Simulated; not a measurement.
Cohesive energy (eV/atom) of 40 elemental metals, computed with LDA (PAW) and with PBEsol (PAW). The set holds measured phases with no doubt noted on the run or the magnetic state but for the caveats below. 4 more of the class have both values but aren't in it, for one of these reasons: built or high-temperature cells, doubts on the run or the magnetic state, unlike cells, values of zero, layered or molecular crystals. Solids without a value at one level (not run, failed, or a magnetic order lost), or held back for tests, aren't counted.

Every twentieth of the way through the set, in order of the shift (worked out from unrounded values):

```
solid                         LDA  PBEsol  shift (eV/atom)
--------------------------  -----  ------  ---------------
hcp Ru                       8.78    7.77            -1.01
bcc Mo                       8.10    7.12            -0.98
fcc Rh                       7.60    6.68            -0.91
hcp Re                       9.66    8.82            -0.84
hcp Os                      10.31    9.49            -0.82
bcc Ta                       9.58    8.95            -0.63
hcp Ti                       6.45    5.83            -0.62
fcc Ni                       6.09    5.47            -0.61
fcc Ag                       3.64    3.09            -0.55
hcp Hf                       7.53    7.06            -0.46
fcc Pb                       3.77    3.35            -0.42
white tin (β-Sn)             3.97    3.57            -0.39
body-centred tetragonal In   3.08    2.73            -0.35
hcp Cd                       1.52    1.20            -0.33
hcp Y                        4.92    4.61            -0.31
hcp Be                       4.23    3.98            -0.25
bcc Li                       1.80    1.68            -0.12
bcc Cs                       0.87    0.78            -0.09
fcc Ca                       2.20    2.11            -0.09
bcc K                        1.02    0.93            -0.08
hcp Mg                       1.77    1.71            -0.05
```

The shift from LDA to PBEsol has a median of -0.42 eV/atom, and eight in ten lie between -0.92 eV/atom and -0.09 eV/atom; PBEsol is the larger in 0 of 40. Each level is at its own cell, so the shift holds the change of volume too.

The program's runs of these crystals have no spin polarisation, but for bcc Fe, hcp Co, fcc Ni.

Density-functional runs with spin start from parallel moments for bcc Fe, parallel moments for hcp Co, parallel moments for fcc Ni.

Spin–orbit coupling is left out, also for the solids with elements from indium on (bcc Ta, body-centred tetragonal In, hcp Os, bcc Ba, white tin (β-Sn), bcc W, hcp Tl, fcc Ir, hcp Re, bcc Cs and 4 more); its size isn't shown.

Free atoms are spin-polarised, in the lowest state found; at levels without +SOC their spin–orbit coupling is left out. Each level is taken at its own relaxed cell. The program's density-functional and Hartree–Fock values are scalar-relativistic unless marked +SOC, with PAW data made under PBE.

The program is a code for electronic structure.
